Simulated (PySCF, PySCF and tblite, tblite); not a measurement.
# C4H9N: a scan of pyramidal angle, part 3 of 4

PySCF and tblite. Atoms count from 0.

## 15. Couplings, coordinate held at 0.2: B3LYP/pcJ-1+6-31G*

The job: settings as JSON, then the geometry in Å.

```
{"job": {"kind": "j", "xc": "B3LYP", "basis": {"default": "6-31G*", "H": "pcJ-1", "N": "pcJ-1"}, "nuclei": ["H", "N"], "every": 1, "pop": false}, "charge": 0, "multiplicity": 1}
C     -1.752402     0.498115    -0.004901
C     -0.607512    -0.340557    -0.533675
C      0.089346    -1.336364     0.352793
N      0.687469    -0.134170    -0.049254
C      1.825736     0.699013     0.003109
H     -2.698998    -0.015645    -0.157514
H     -1.789461     1.452642    -0.526885
H     -1.619897     0.689431     1.056903
H     -0.719516    -0.603637    -1.591378
H     -0.237197    -1.435603     1.387983
H      0.444989    -2.273709    -0.077748
H      2.542965     0.501322    -0.813367
H      1.517630     1.746111    -0.062737
H      2.344954     0.554282     0.953895
```

The log of the run:

```text
coarse grid: 10992 points
cycle   1  E = -212.5195233138  dE =  6.167e-01  |g| = 3.981e-01  |ddm| = 3.009e+00
cycle   2  E = -212.4987018329  dE =  2.082e-02  |g| = 5.058e-01  |ddm| = 9.284e-01
cycle   3  E = -212.5618384092  dE = -6.314e-02  |g| = 6.709e-02  |ddm| = 5.424e-01
cycle   4  E = -212.5625589369  dE = -7.205e-04  |g| = 3.028e-02  |ddm| = 6.827e-02
cycle   5  E = -212.5627471209  dE = -1.882e-04  |g| = 3.787e-03  |ddm| = 2.407e-02
cycle   6  E = -212.5627499265  dE = -2.806e-06  |g| = 1.535e-03  |ddm| = 4.945e-03
final grid: 104176 points
cycle   7  E = -212.5376442441  dE = -4.016e-05  |g| = 6.840e-03  |ddm| = 2.254e-02
cycle   8  E = -212.5376383468  dE =  5.897e-06  |g| = 8.352e-03  |ddm| = 1.473e-02
cycle   9  E = -212.5376564516  dE = -1.810e-05  |g| = 7.885e-04  |ddm| = 8.571e-03
cycle  10  E = -212.5376565605  dE = -1.089e-07  |g| = 2.904e-04  |ddm| = 7.416e-04
cycle  11  E = -212.5376565761  dE = -1.558e-08  |g| = 7.190e-05  |ddm| = 2.364e-04
cycle  12  E = -212.5376565772  dE = -1.166e-09  |g| = 1.464e-05  |ddm| = 7.532e-05
cycle  13  E = -212.5376565773  dE = -4.962e-11  |g| = 3.112e-06  |ddm| = 1.675e-05
converged SCF energy = -212.5376565773

Indirect spin-spin couplings (Hz)
  i      j    bonds     total        FC       PSO       DSO        SD
  3 N    5 H    3     -6.366    -6.522    -0.021     0.185    -0.008
  3 N    6 H    3     -1.151    -1.141    -0.029     0.045    -0.027
  3 N    7 H    3     -0.756    -0.749     0.029    -0.031    -0.005
  3 N    8 H    2     -1.022    -0.990    -0.183     0.107     0.044
  3 N    9 H    2     -0.994    -0.926    -0.225     0.120     0.038
  3 N   10 H    2     -0.617    -0.521    -0.262     0.127     0.038
  3 N   11 H    2     -1.013    -1.009    -0.073     0.051     0.018
  3 N   12 H    2      1.153     1.245    -0.099     0.023    -0.016
  3 N   13 H    2      1.542     1.637    -0.103     0.028    -0.019
  5 H    6 H    2    -14.280   -13.780     2.236    -2.735         -
  5 H    7 H    2    -13.649   -13.080     2.113    -2.682         -
  5 H    8 H    3      1.320     1.461     0.339    -0.480         -
  5 H    9 H    4     -0.414    -0.245     0.198    -0.368         -
  5 H   11 H    5     -0.365    -0.026     0.978    -1.317         -
  6 H    7 H    2    -13.841   -13.318     2.076    -2.599         -
  6 H    8 H    3      2.263     2.477     0.409    -0.623         -
  6 H    9 H    4     -0.975    -0.476     1.086    -1.586         -
  6 H   10 H    4      0.567     1.105     1.360    -1.898         -
  6 H   11 H    5     -0.376    -0.175     0.542    -0.743         -
  6 H   13 H    5     -0.197     0.053     0.678    -0.928         -
  7 H    8 H    3     10.172    11.112     1.933    -2.872         -
  7 H    9 H    4      0.219    -0.166    -0.998     1.384         -
  7 H   10 H    4     -0.584    -0.106     1.206    -1.684         -
  7 H   11 H    5     -0.395    -0.109     0.954    -1.240         -
  8 H    9 H    3     -0.788     0.044     1.951    -2.783         -
  8 H   10 H    3      2.109     2.212     0.185    -0.287         -
  8 H   11 H    4      3.098     3.211     0.369    -0.482         -
  8 H   13 H    4      0.642     1.069     1.522    -1.949         -
  9 H   10 H    2      6.082     6.788     2.054    -2.760         -
  9 H   11 H    4      2.381     2.787     1.347    -1.752         -
  9 H   12 H    4     -0.613    -0.281     1.072    -1.403         -
  9 H   13 H    4      1.568     1.622     0.141    -0.194         -
 10 H   11 H    4      2.679     2.827     0.433    -0.581         -
 10 H   12 H    4      0.661     1.104     1.538    -1.981         -
 10 H   13 H    4     -0.243    -0.006     0.706    -0.942         -
 11 H   12 H    2    -10.730   -10.080     1.892    -2.542         -
 11 H   13 H    2    -11.149   -10.489     1.910    -2.571         -
 12 H   13 H    2    -16.104   -15.407     1.889    -2.586         -
```

Run time: 28 s. Hardware: 1 thread of Arm Neoverse N1, shared host; peak memory 0.77 GiB.

This run: HOMO -5.21 eV, LUMO 1.42 eV; dipole 0.24 D.

## 16. Couplings, coordinate held at 54.9: B3LYP/pcJ-1+6-31G*

The job: settings as JSON, then the geometry in Å.

```
{"job": {"kind": "j", "xc": "B3LYP", "basis": {"default": "6-31G*", "H": "pcJ-1", "N": "pcJ-1"}, "nuclei": ["H", "N"], "every": 1, "pop": false}, "charge": 0, "multiplicity": 1}
C     -1.896640     0.385917    -0.037709
C     -0.485501    -0.053137    -0.339575
C      0.145302    -1.095070     0.455600
N      0.546574     0.305229     0.642769
C      1.807481     0.512416    -0.068637
H     -2.609245    -0.298510    -0.495061
H     -2.075713     1.385133    -0.428421
H     -2.054388     0.399318     1.037121
H     -0.214036     0.025481    -1.389612
H     -0.409196    -1.521731     1.281677
H      0.854180    -1.777020     0.002136
H      1.919122    -0.116478    -0.956684
H      1.872149     1.559760    -0.369452
H      2.633137     0.304436     0.615039
```

The log of the run:

```text
coarse grid: 10992 points
cycle   1  E = -212.5438795797  dE =  5.164e-01  |g| = 3.867e-01  |ddm| = 2.921e+00
cycle   2  E = -212.5367031817  dE =  7.176e-03  |g| = 4.257e-01  |ddm| = 8.140e-01
cycle   3  E = -212.5845911580  dE = -4.789e-02  |g| = 6.294e-02  |ddm| = 4.412e-01
cycle   4  E = -212.5851073492  dE = -5.162e-04  |g| = 3.499e-02  |ddm| = 5.883e-02
cycle   5  E = -212.5853524381  dE = -2.451e-04  |g| = 5.277e-03  |ddm| = 2.691e-02
cycle   6  E = -212.5853573857  dE = -4.948e-06  |g| = 1.924e-03  |ddm| = 5.630e-03
final grid: 104176 points
cycle   7  E = -212.5603467655  dE = -4.086e-05  |g| = 7.260e-03  |ddm| = 2.252e-02
cycle   8  E = -212.5603404202  dE =  6.345e-06  |g| = 8.779e-03  |ddm| = 1.436e-02
cycle   9  E = -212.5603604030  dE = -1.998e-05  |g| = 5.296e-04  |ddm| = 8.229e-03
cycle  10  E = -212.5603604502  dE = -4.728e-08  |g| = 2.871e-04  |ddm| = 6.499e-04
cycle  11  E = -212.5603604686  dE = -1.833e-08  |g| = 6.391e-05  |ddm| = 2.435e-04
cycle  12  E = -212.5603604693  dE = -7.494e-10  |g| = 2.008e-05  |ddm| = 5.567e-05
converged SCF energy = -212.5603604693

Indirect spin-spin couplings (Hz)
  i      j    bonds     total        FC       PSO       DSO        SD
  3 N    5 H    3     -5.723    -5.816    -0.086     0.180    -0.000
  3 N    6 H    3      0.120     0.097    -0.004     0.051    -0.024
  3 N    7 H    3     -2.081    -2.019    -0.026    -0.067     0.031
  3 N    8 H    2      0.207     0.329    -0.273     0.129     0.023
  3 N    9 H    2     -6.403    -6.248    -0.333     0.094     0.084
  3 N   10 H    2      0.019     0.265    -0.414     0.149     0.019
  3 N   11 H    2     -0.824    -0.582    -0.349     0.110    -0.003
  3 N   12 H    2     -3.522    -3.474    -0.078     0.040    -0.010
  3 N   13 H    2     -3.523    -3.471    -0.082     0.042    -0.012
  5 H    6 H    2    -13.918   -13.396     2.228    -2.749         -
  5 H    7 H    2    -14.073   -13.508     2.131    -2.696         -
  5 H    8 H    3      1.101     1.348     0.461    -0.707         -
  5 H    9 H    4     -0.427    -0.325     0.053    -0.155         -
  5 H   10 H    4     -0.325     0.077     0.751    -1.153         -
  5 H   11 H    5     -0.294    -0.040     0.704    -0.958         -
  5 H   12 H    5     -0.259     0.054     0.861    -1.174         -
  5 H   13 H    5      0.469     0.812     1.078    -1.421         -
  6 H    7 H    2    -14.042   -13.477     2.076    -2.640         -
  6 H    8 H    3      3.968     4.092     0.227    -0.351         -
  6 H    9 H    4     -0.938    -0.415     1.158    -1.680         -
  6 H   10 H    4      0.750     1.309     1.360    -1.919         -
  7 H    8 H    3     10.628    11.587     1.906    -2.865         -
  7 H    9 H    4      0.175    -0.206    -0.942     1.323         -
  7 H   10 H    4     -0.748    -0.216     1.239    -1.772         -
  7 H   13 H    5     -0.271    -0.065     0.900    -1.106         -
  8 H    9 H    3      3.038     3.974     1.985    -2.921         -
  8 H   10 H    3      7.135     7.226     0.205    -0.296         -
  8 H   12 H    4     -0.228    -0.261    -0.161     0.194         -
  8 H   13 H    4     -0.579    -0.084     1.285    -1.780         -
  9 H   10 H    2     -2.086    -1.366     2.079    -2.798         -
  9 H   11 H    4     -1.081    -0.542     1.374    -1.914         -
  9 H   12 H    4      1.066     1.558     1.701    -2.193         -
  9 H   13 H    4     -0.152     0.189     0.925    -1.266         -
 10 H   12 H    4     -0.590    -0.073     1.320    -1.837         -
 10 H   13 H    4     -0.328    -0.319    -0.066     0.057         -
 11 H   12 H    2    -11.546   -10.912     1.803    -2.437         -
 11 H   13 H    2    -11.558   -10.919     1.810    -2.450         -
 12 H   13 H    2    -14.306   -13.650     1.915    -2.572         -
```

Wall time 28 s (1 thread of Arm Neoverse N1, shared host); peak memory 0.77 GiB.

Key values: HOMO -6.64 eV, LUMO 1.56 eV; dipole 1.48 D.

## 17. Couplings, coordinate held at -37.2: B3LYP/pcJ-1+6-31G*

The job: settings as JSON, then the geometry in Å.

```
{"job": {"kind": "j", "xc": "B3LYP", "basis": {"default": "6-31G*", "H": "pcJ-1", "N": "pcJ-1"}, "nuclei": ["H", "N"], "every": 1, "pop": false}, "charge": 0, "multiplicity": 1}
C     -1.569134     0.563464    -0.003282
C     -0.607934    -0.436644    -0.607513
C      0.122888    -1.398549     0.283796
N      0.791392    -0.348817    -0.396456
C      1.652284     0.705435     0.044071
H     -2.575142     0.149952     0.021665
H     -1.586578     1.474201    -0.601015
H     -1.271738     0.820774     1.011436
H     -0.887184    -0.768571    -1.605355
H     -0.059716    -1.321165     1.355182
H      0.349624    -2.402741    -0.054407
H      2.517777     0.750285    -0.621440
H      1.144891     1.675374     0.020357
H      2.006619     0.535351     1.065998
```

The log of the run:

```text
coarse grid: 10992 points
cycle   1  E = -212.5313449655  dE =  5.679e-01  |g| = 3.963e-01  |ddm| = 2.973e+00
cycle   2  E = -212.5191145341  dE =  1.223e-02  |g| = 4.654e-01  |ddm| = 9.110e-01
cycle   3  E = -212.5735573567  dE = -5.444e-02  |g| = 7.111e-02  |ddm| = 4.908e-01
cycle   4  E = -212.5743485308  dE = -7.912e-04  |g| = 2.976e-02  |ddm| = 6.354e-02
cycle   5  E = -212.5745248391  dE = -1.763e-04  |g| = 5.886e-03  |ddm| = 2.450e-02
cycle   6  E = -212.5745318614  dE = -7.022e-06  |g| = 1.274e-03  |ddm| = 6.795e-03
final grid: 104176 points
cycle   7  E = -212.5497852985  dE = -4.187e-05  |g| = 6.638e-03  |ddm| = 1.981e-02
cycle   8  E = -212.5497810359  dE =  4.263e-06  |g| = 7.735e-03  |ddm| = 1.328e-02
cycle   9  E = -212.5497968640  dE = -1.583e-05  |g| = 5.552e-04  |ddm| = 7.471e-03
cycle  10  E = -212.5497969145  dE = -5.052e-08  |g| = 2.773e-04  |ddm| = 6.177e-04
cycle  11  E = -212.5497969305  dE = -1.598e-08  |g| = 5.142e-05  |ddm| = 2.159e-04
cycle  12  E = -212.5497969310  dE = -4.991e-10  |g| = 1.794e-05  |ddm| = 5.947e-05
converged SCF energy = -212.5497969310

Indirect spin-spin couplings (Hz)
  i      j    bonds     total        FC       PSO       DSO        SD
  3 N    5 H    3     -2.949    -3.094    -0.026     0.192    -0.022
  3 N    6 H    3     -0.641    -0.604    -0.060     0.055    -0.031
  3 N    7 H    3     -0.697    -0.751     0.013     0.004     0.037
  3 N    8 H    2     -7.908    -7.890    -0.199     0.079     0.102
  3 N    9 H    2      0.553     0.678    -0.250     0.141    -0.016
  3 N   10 H    2     -6.787    -6.706    -0.283     0.104     0.098
  3 N   11 H    2     -8.315    -8.390     0.026     0.018     0.031
  3 N   12 H    2      1.439     1.630    -0.209     0.049    -0.030
  3 N   13 H    2      1.409     1.576    -0.189     0.055    -0.033
  5 H    6 H    2    -14.671   -14.173     2.202    -2.700         -
  5 H    7 H    2    -14.370   -13.830     2.073    -2.614         -
  5 H    8 H    3      1.824     1.983     0.353    -0.512         -
  5 H    9 H    4     -0.462    -0.288     0.189    -0.363         -
  5 H   11 H    5     -0.596    -0.197     1.107    -1.507         -
  5 H   12 H    5     -0.220     0.102     0.759    -1.081         -
  5 H   13 H    5     -0.273     0.080     0.877    -1.229         -
  6 H    7 H    2    -13.430   -12.927     2.034    -2.537         -
  6 H    8 H    3      2.510     2.742     0.411    -0.642         -
  6 H    9 H    4     -0.854    -0.364     1.060    -1.551         -
  6 H   10 H    4      1.189     1.740     1.383    -1.934         -
  6 H   11 H    5     -0.210     0.008     0.544    -0.761         -
  6 H   12 H    5      0.263    -0.087    -1.016     1.366         -
  6 H   13 H    5     -0.342    -0.083     0.626    -0.885         -
  7 H    8 H    3     11.576    12.536     1.916    -2.875         -
  7 H    9 H    4      0.251    -0.207    -1.145     1.604         -
  7 H   10 H    4     -0.482     0.015     1.178    -1.675         -
  7 H   11 H    5     -0.160     0.157     0.880    -1.197         -
  7 H   12 H    5      0.267    -0.079    -0.963     1.310         -
  7 H   13 H    5      0.294     0.185    -0.360     0.469         -
  8 H    9 H    3      0.094     0.961     1.963    -2.829         -
  8 H   10 H    3      2.420     2.536     0.325    -0.441         -
  8 H   11 H    4      0.540     0.799     0.944    -1.203         -
  8 H   12 H    4     -0.837    -0.519     0.883    -1.201         -
  8 H   13 H    4      1.237     1.697     1.641    -2.101         -
  9 H   10 H    2      2.939     3.679     2.102    -2.843         -
  9 H   11 H    4     -0.417     0.010     1.269    -1.696         -
  9 H   12 H    4     -0.377    -0.141     0.653    -0.888         -
  9 H   13 H    4      0.414     0.192    -0.563     0.784         -
 10 H   11 H    4     -0.293    -0.007     0.965    -1.251         -
 10 H   12 H    4      0.732     1.206     1.626    -2.100         -
 10 H   13 H    4     -0.879    -0.575     0.837    -1.141         -
 11 H   12 H    2    -12.485   -11.817     1.896    -2.564         -
 11 H   13 H    2    -12.411   -11.725     1.931    -2.617         -
 12 H   13 H    2    -15.383   -14.763     1.804    -2.424         -
```

Run time: 27 s. Hardware: 1 thread of Arm Neoverse N1, shared host; peak memory 0.77 GiB.

This run: HOMO -5.51 eV, LUMO 1.39 eV; dipole 1.03 D.

## 18. Couplings, coordinate held at 37.5: B3LYP/pcJ-1+6-31G*

The job: settings as JSON, then the geometry in Å.

```
{"job": {"kind": "j", "xc": "B3LYP", "basis": {"default": "6-31G*", "H": "pcJ-1", "N": "pcJ-1"}, "nuclei": ["H", "N"], "every": 1, "pop": false}, "charge": 0, "multiplicity": 1}
C     -1.860648     0.448648    -0.017797
C     -0.569589    -0.208782    -0.433369
C      0.110233    -1.237377     0.426887
N      0.590837     0.091987     0.317287
C      1.860326     0.631123    -0.034874
H     -2.710379    -0.143054    -0.351864
H     -1.935063     1.441575    -0.456791
H     -1.893769     0.543822     1.063494
H     -0.470542    -0.357282    -1.513013
H     -0.313539    -1.507482     1.385818
H      0.631375    -2.050242    -0.077921
H      2.307524     0.190129    -0.944976
H      1.742212     1.702935    -0.193787
H      2.544791     0.470123     0.797829
```

The log of the run:

```text
coarse grid: 10992 points
cycle   1  E = -212.5368282531  dE =  5.746e-01  |g| = 4.015e-01  |ddm| = 2.971e+00
cycle   2  E = -212.5202234917  dE =  1.660e-02  |g| = 4.863e-01  |ddm| = 9.300e-01
cycle   3  E = -212.5800947622  dE = -5.987e-02  |g| = 7.231e-02  |ddm| = 5.332e-01
cycle   4  E = -212.5809018028  dE = -8.070e-04  |g| = 3.164e-02  |ddm| = 6.629e-02
cycle   5  E = -212.5811036614  dE = -2.019e-04  |g| = 4.219e-03  |ddm| = 2.493e-02
cycle   6  E = -212.5811066915  dE = -3.030e-06  |g| = 1.832e-03  |ddm| = 5.033e-03
final grid: 104176 points
cycle   7  E = -212.5560478981  dE = -3.965e-05  |g| = 6.773e-03  |ddm| = 1.786e-02
cycle   8  E = -212.5560424408  dE =  5.457e-06  |g| = 8.143e-03  |ddm| = 1.421e-02
cycle   9  E = -212.5560598971  dE = -1.746e-05  |g| = 6.234e-04  |ddm| = 8.176e-03
cycle  10  E = -212.5560599689  dE = -7.178e-08  |g| = 2.664e-04  |ddm| = 6.795e-04
cycle  11  E = -212.5560599838  dE = -1.489e-08  |g| = 5.171e-05  |ddm| = 1.983e-04
cycle  12  E = -212.5560599843  dE = -5.199e-10  |g| = 1.648e-05  |ddm| = 5.563e-05
converged SCF energy = -212.5560599843

Indirect spin-spin couplings (Hz)
  i      j    bonds     total        FC       PSO       DSO        SD
  3 N    5 H    3     -7.688    -7.816    -0.054     0.182     0.000
  3 N    6 H    3     -0.370    -0.398     0.005     0.040    -0.018
  3 N    7 H    3     -1.490    -1.442     0.003    -0.058     0.007
  3 N    8 H    2      0.775     0.828    -0.171     0.126    -0.007
  3 N    9 H    2     -6.720    -6.656    -0.251     0.097     0.090
  3 N   10 H    2      0.548     0.698    -0.284     0.146    -0.011
  3 N   11 H    2      0.360     0.478    -0.186     0.082    -0.014
  3 N   12 H    2     -2.287    -2.266    -0.038     0.018    -0.001
  3 N   13 H    2     -1.597    -1.569    -0.047     0.023    -0.004
  5 H    6 H    2    -14.032   -13.517     2.236    -2.751         -
  5 H    7 H    2    -13.574   -12.990     2.132    -2.716         -
  5 H    8 H    3      1.515     1.690     0.364    -0.539         -
  5 H    9 H    4     -0.366    -0.196     0.220    -0.389         -
  5 H   10 H    4     -0.199     0.188     0.740    -1.126         -
  5 H   11 H    5     -0.412    -0.117     0.847    -1.142         -
  5 H   13 H    5      0.244     0.576     1.051    -1.382         -
  6 H    7 H    2    -14.159   -13.610     2.077    -2.627         -
  6 H    8 H    3      2.565     2.768     0.399    -0.603         -
  6 H    9 H    4     -1.175    -0.673     1.121    -1.623         -
  7 H    8 H    3     10.206    11.160     1.936    -2.890         -
  7 H    9 H    4      0.161    -0.193    -0.890     1.244         -
  7 H   10 H    4     -0.706    -0.212     1.224    -1.718         -
  7 H   11 H    5     -0.184     0.107     1.036    -1.327         -
  8 H    9 H    3      0.448     1.299     1.969    -2.819         -
  8 H   10 H    3      4.690     4.732     0.042    -0.084         -
  8 H   11 H    4      1.031     0.839    -0.448     0.640         -
  8 H   12 H    4     -0.312    -0.163     0.424    -0.573         -
  8 H   13 H    4     -1.240    -0.801     1.365    -1.803         -
  9 H   10 H    2      2.542     3.296     2.124    -2.878         -
  9 H   11 H    4      0.628     1.071     1.365    -1.808         -
  9 H   12 H    4     -1.115    -0.725     1.469    -1.859         -
  9 H   13 H    4      0.685     0.894     0.591    -0.800         -
 10 H   11 H    4      1.154     1.019    -0.330     0.465         -
 10 H   12 H    4     -1.273    -0.810     1.404    -1.867         -
 10 H   13 H    4     -0.338    -0.181     0.419    -0.576         -
 11 H   12 H    2    -11.382   -10.722     1.873    -2.533         -
 11 H   13 H    2    -11.586   -10.923     1.885    -2.548         -
 12 H   13 H    2    -14.983   -14.249     1.962    -2.696         -
```

Wall time 27 s (1 thread of Arm Neoverse N1, shared host); peak memory 0.77 GiB.

In short: HOMO -5.74 eV, LUMO 1.58 eV; dipole 0.72 D.

(Part 3 of 4 ends here.)
